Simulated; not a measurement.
Input file:

```yaml
crystal:
  periodic: [false, false, false]
  atoms:
    - {symbol: Hf, position_ang: [-0.165635, -0.003571, 0.002402]}
    - {symbol: C, position_ang: [1.899333, 0.035812, -0.020083]}
    - {symbol: H, position_ang: [2.343473, -0.932025, -0.058293]}
    - {symbol: H, position_ang: [2.203609, 0.566421, 0.860292]}
    - {symbol: H, position_ang: [2.151673, 0.571214, -0.988034]}
basis:
  gaussian: {orbitals: def2-SVP}
total_charge: 1
correlation: {method: fic_mrcisd_q, electrons: outside_noble_gas, active_space: {window: {electrons: 8, orbitals: 8}}}
```

```sh
$ dft run in.yaml --threads 1 --pin off --events-out ev --progress --plain --max-ram 2393MiB
```

The program prints:

```
624 factors; integrals over basis functions are off by at most 1.3e-3 eV
mean field evaluation 1: about -2351.0729 eV, gradient 5.5e1 eV
mean field evaluation 2: about -2351.0768 eV, gradient 5.5e1 eV
mean field evaluation 4: about -2359.8069 eV, gradient 3.8e0 eV
mean field evaluation 8: about -2359.9332 eV, gradient 1.9e-1 eV
mean field evaluation 16: about -2351.0669 eV, gradient 1.3e1 eV
mean field -2359.93419426 eV, -86.7259820182 hartree, gradient 1.8e-6 eV, S^2 0.000000; 1 other end points of the search recorded, 0 dependent functions left out; unrestricted orbitals would lower it
reference -2359.93419426 eV, -86.7259820182 hartree; 10, 10 occupied and 51, 51 virtual orbitals, 624 factors
state -2362.26799726 eV, -86.8117476967 hartree
contracted CI cycle   1: correlation 0.00000000 eV, 0.0000000000 hartree, residual 1.67e1 eV
contracted CI cycle   2: correlation -3.55771669 eV, -0.1307436769 hartree, residual 3.30e0 eV
contracted CI cycle   3: correlation -3.72277380 eV, -0.1368094139 hartree, residual 9.69e-1 eV
contracted CI cycle   4: correlation -3.74567958 eV, -0.1376511856 hartree, residual 5.17e-1 eV
contracted CI cycle   5: correlation -3.75191168 eV, -0.1378802110 hartree, residual 2.75e-1 eV
contracted CI cycle   6: correlation -3.75325531 eV, -0.1379295885 hartree, residual 1.19e-1 eV
contracted CI cycle   7: correlation -3.75351432 eV, -0.1379391072 hartree, residual 5.19e-2 eV
contracted CI cycle   8: correlation -3.75356042 eV, -0.1379408010 hartree, residual 2.10e-2 eV
contracted CI cycle   9: correlation -3.75356790 eV, -0.1379410761 hartree, residual 9.00e-3 eV
contracted CI cycle  10: correlation -3.75356928 eV, -0.1379411269 hartree, residual 4.17e-3 eV
contracted CI cycle  11: correlation -3.75356957 eV, -0.1379411375 hartree, residual 1.75e-3 eV
contracted CI cycle  12: correlation -3.75356962 eV, -0.1379411392 hartree, residual 6.68e-4 eV
state -2362.26799726 eV, -86.8117476967 hartree; corrected -2366.36636266 eV, -86.9623598468 hartree
Total energy: -2366.36636266 eV, -86.9623598468 hartree
```

Natural occupations: 1.9845 1.9806 1.9785 1.9652 0.0341 0.0210 0.0184 0.0178.

Ran on 1 thread of Arm Neoverse V1, shared host: 14 s wall, 0.33 GiB peak host memory.
